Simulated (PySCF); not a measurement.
Identify the unknown among the candidates.

All candidates are C3H7P.

- UV, first state: lowest singlet excitation: 5.78 eV (214 nm, f = 0.192) [TDDFT CAM-B3LYP/def2-SVPD]
- Rotational structure: rotational constants A, B, C: 13.057, 3.515, 3.110 GHz [GFN2-xTB]
- Polarisability: 64.5 au [CAM-B3LYP/def2-SVPD]
- Dipole: 1.16 D [CAM-B3LYP/def2-SVPD]
- Triplet: lowest triplet excitation (Tamm–Dancoff): 4.09 eV [TDA CAM-B3LYP/def2-SVPD]

Gas-phase values; electronic properties from PySCF, density fitting. Levels stand in brackets. Isolated species at its GFN2-xTB geometry (one conformer only).

Question: Which candidate is it?
A. `CC(C)=P`
B. `C=C(C)P`
C. `C=CPC`

Answer: C. It is `C=CPC`. Numbering: `[CH2:1]=[CH:2][PH:3][CH3:4]`. The optimised geometry has point group C1 and is an asymmetric top.

The others, at the same levels:
- `CC(C)=P` fails: its computed lowest singlet excitation is 4.95 eV (251 nm, f = 0.008) (against 5.78 eV), lowest triplet excitation (Tamm–Dancoff) is 2.74 eV (against 4.09 eV) and rotational constant A is 8.542 GHz (against 13.057 GHz).
- `C=C(C)P` fails: its computed lowest singlet excitation is 6.11 eV (203 nm, f = 0.111) (against 5.78 eV), rotational constant A is 8.891 GHz (against 13.057 GHz) and dipole moment is 0.90 D (against 1.16 D).

Each candidate is one conformer, not necessarily the lowest. The conformers computed, where there is a choice (atom-mapped SMILES and torsion angles):
- `[CH2:1]=[CH:2][PH:3][CH3:4]`: C1–C2–P3–C4 121°
- `[CH2:1]=[C:2]([CH3:3])[PH2:4]`: H–P4–C2–C1 -25°, H–P4–C2–C1 -118°

Run times: 3 timed runs behind this (TDDFT CAM-B3LYP/def2-SVPD; inputs of 11 atoms) took 8.2 to 20 s of wall time each, on one thread of Arm Neoverse V2 (where recorded). Some hosts were shared, so the times are rough.
